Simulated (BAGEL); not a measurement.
# CH2BN (BH2(CN)): RI-MP2/ANO-RCC-MB (DKH2, density fitting with svp-jkfit, cc-pvdz-ri for correlation)

What is the energy change on altering one bond length of CH2BN (BH2(CN)) at RI-MP2/ANO-RCC-MB (DKH2, density fitting with svp-jkfit, cc-pvdz-ri for correlation)? 

Program for the calculation: BAGEL 1.2.2.

**1. The structure to begin with**

The species is CH2BN (5 atoms), meant as a singlet with charge 0. As SMILES, `[H]B([H])C#N`. The shape is that of a GFN2-xTB optimisation.

Bond lengths: B1–C4 1.511 Å, C4–N5 1.149 Å, B1–H2 1.166 Å, B1–H3 1.166 Å. Angles: B1–C4–N5 180.0°, H2–B1–C4 118.9°, H3–B1–C4 118.9°, H2–B1–H3 122.2°.

**2. Energy and forces at RI-MP2/ANO-RCC-MB (DKH2, density fitting with svp-jkfit, cc-pvdz-ri for correlation)**

Contents of input.json:

```json
{ "bagel": [

{
  "title": "molecule",
  "basis": "ano-rcc-mb.json",
  "df_basis": "svp-jkfit",
  "angstrom": true,
  "dkh": true,
  "geometry": [
    { "atom": "B", "xyz": [       0.303740,       0.527560,       0.008500 ] },
    { "atom": "H", "xyz": [       1.468860,       0.505990,       0.058320 ] },
    { "atom": "H", "xyz": [      -0.298270,       1.526000,      -0.026970 ] },
    { "atom": "C", "xyz": [      -0.450670,      -0.781610,      -0.012050 ] },
    { "atom": "N", "xyz": [      -1.023660,      -1.777940,      -0.027800 ] }
  ]
},

{
  "title": "force",
  "method": [
    {
      "title": "mp2",
      "ncore": 3,
      "aux_basis": "cc-pvdz-ri"
    }
  ]
}

]}
```

The basis set ANO-RCC-MB is read from a file made from the Basis Set Exchange's data (not shown).

Command:

```sh
BAGEL_NUM_THREADS=1 BAGEL input.json > input.out
```

Log:

```text
* using 1 threads per process

  ===============================================================
  ===============================================================

  *** Geometry ***

  { "atom" : "B", "xyz" : [      0.573985,      0.996944,      0.016063 ] },
  { "atom" : "H", "xyz" : [      2.775743,      0.956183,      0.110209 ] },
  { "atom" : "H", "xyz" : [     -0.563649,      2.883722,     -0.050966 ] },
  { "atom" : "C", "xyz" : [     -0.851643,     -1.477029,     -0.022771 ] },
  { "atom" : "N", "xyz" : [     -1.934437,     -3.359820,     -0.052534 ] },

  Number of auxiliary basis functions:      263

  Since a DF basis is specified, we compute 2- and 3-index integrals:
    o Being stored without compression. Storage requirement is 0.001 GB

  Number of basis functions:       17
  Number of electrons      :       20

    * METHOD: MOLECULE                             0.05

[... 15 lines left out ...]
    * SCF iteration converged.
[... 1 line left out ...]
    * Permanent dipole moment:
[... 13 lines left out ...]
      MP2 correlation energy:   -0.1639786959

    * Permanent dipole moment: MP2 unrelaxed
           (   -0.399420,    -0.693916,    -0.011277) a.u.

  === Z-vector iteration ===

      0     0.00090452796774           0.00
      1     0.00055328624797           0.00
      2     0.00024302851646           0.00
[... 4 lines of this table left out ...]
      7     0.00000000535303           0.00

    * Permanent dipole moment: MP2 relaxed
           (   -0.390905,    -0.679090,    -0.011032) a.u.

  * Nuclear energy gradient

    o Atom   0
        x          0.0000722814
        y          0.0000089052
        z          0.0000223857
    o Atom   1
        x         -0.0636514622
        y         -0.0001550798
        z         -0.0027363480
    o Atom   2
        x          0.0317197900
        y         -0.0551792072
        z          0.0018664709
    o Atom   3
        x         -0.0979998302
        y         -0.1704175708
        z         -0.0027215864
    o Atom   4
        x          0.1298592210
        y          0.2257429526
        z          0.0035690777

    * METHOD: FORCE                                1.41

  ===============================================================
```

Wall time 1.6 s (1 thread of Arm Neoverse V2, shared host).

**3. The distorted shape, same level**

Contents of input.json:

```json
{ "bagel" : [

{
  "title" : "molecule",
  "basis" : "ano-rcc-mb.json",
  "df_basis" : "svp-jkfit",
  "angstrom" : "true",
  "dkh" : "true",
  "geometry" : [
    { "atom" : "B", "xyz" : [       0.228295,       0.396636,       0.006445 ] },
    { "atom" : "H", "xyz" : [       1.393415,       0.375066,       0.056265 ] },
    { "atom" : "H", "xyz" : [      -0.373715,       1.395076,      -0.029025 ] },
    { "atom" : "C", "xyz" : [      -0.450670,      -0.781610,      -0.012050 ] },
    { "atom" : "N", "xyz" : [      -1.023660,      -1.777940,      -0.027800 ] }
  ]
},

{
  "title" : "force",
  "method" : [
    { "title" : "mp2", "charge" : 0, "ncore" : 3, "aux_basis" : "cc-pvdz-ri" }
  ]
}

]}
```

The basis set ANO-RCC-MB is read from a file made from the Basis Set Exchange's data (not shown).

Command:

```sh
BAGEL_NUM_THREADS=1 BAGEL input.json > input.out
```

Log:

```text
* using 1 threads per process

  ===============================================================
  ===============================================================

  *** Geometry ***

  { "atom" : "B", "xyz" : [      0.431415,      0.749533,      0.012179 ] },
  { "atom" : "H", "xyz" : [      2.633173,      0.708772,      0.106325 ] },
  { "atom" : "H", "xyz" : [     -0.706219,      2.636312,     -0.054849 ] },
  { "atom" : "C", "xyz" : [     -0.851643,     -1.477029,     -0.022771 ] },
  { "atom" : "N", "xyz" : [     -1.934437,     -3.359820,     -0.052534 ] },

  Number of auxiliary basis functions:      263

  Since a DF basis is specified, we compute 2- and 3-index integrals:
    o Being stored without compression. Storage requirement is 0.001 GB

  Number of basis functions:       17
  Number of electrons      :       20

    * METHOD: MOLECULE                             0.06

[... 15 lines left out ...]
    * SCF iteration converged.
[... 1 line left out ...]
    * Permanent dipole moment:
[... 13 lines left out ...]
      MP2 correlation energy:   -0.1605727943

    * Permanent dipole moment: MP2 unrelaxed
           (   -0.290857,    -0.505404,    -0.008296) a.u.

  === Z-vector iteration ===

      0     0.00127674358377           0.00
      1     0.00058736301738           0.00
      2     0.00024566916346           0.00
[... 4 lines of this table left out ...]
      7     0.00000000856247           0.00

    * Permanent dipole moment: MP2 relaxed
           (   -0.295890,    -0.514089,    -0.008434) a.u.

  * Nuclear energy gradient

    o Atom   0
        x         -0.0771914193
        y         -0.1340870861
        z         -0.0020778215
    o Atom   1
        x         -0.0636768220
        y         -0.0040131970
        z         -0.0027021846
    o Atom   2
        x          0.0283946043
        y         -0.0571317719
        z          0.0017413615
    o Atom   3
        x         -0.0134427166
        y         -0.0236449681
        z         -0.0004223189
    o Atom   4
        x          0.1259163536
        y          0.2188770232
        z          0.0034609636

    * METHOD: FORCE                                1.42

  ===============================================================
```

Run time: 1.6 s. Hardware: 1 thread of Arm Neoverse V2, shared host.

**4. Summary of results**

Level: RI-MP2/ANO-RCC-MB (DKH2, density fitting with svp-jkfit, cc-pvdz-ri for correlation), 3 core orbitals frozen.

| quantity | value |
| --- | --- |
| first shape: total energy | -118.19417 Eh |
| first shape: dipole moment (of the density that the program reports) | 1.99 D |
| first shape: correlation energy (3 core orbitals frozen) | -164.0 mEh |
| first shape: largest force on an atom | 13.393 eV/Å |
| distorted shape: total energy | -118.15526 Eh |
| distorted shape: dipole moment (of the density that the program reports) | 1.51 D |
| distorted shape: correlation energy (3 core orbitals frozen) | -160.6 mEh |
| distorted shape: largest force on an atom | 12.986 eV/Å |
| energy change with the B1–C4 bond shortened from 1.511 to 1.360 Å | 1.059 eV |

With the B1–C4 bond shortened from 1.511 to 1.360 Å the energy rises by 1.06 eV (24 kcal/mol). The first shape isn't relaxed at this level, so the change isn't measured from a minimum. The minimal basis adds a large error of its own. The largest force (first shape) is 13.39 eV/Å: the shape isn't a stationary point for this species at this level.
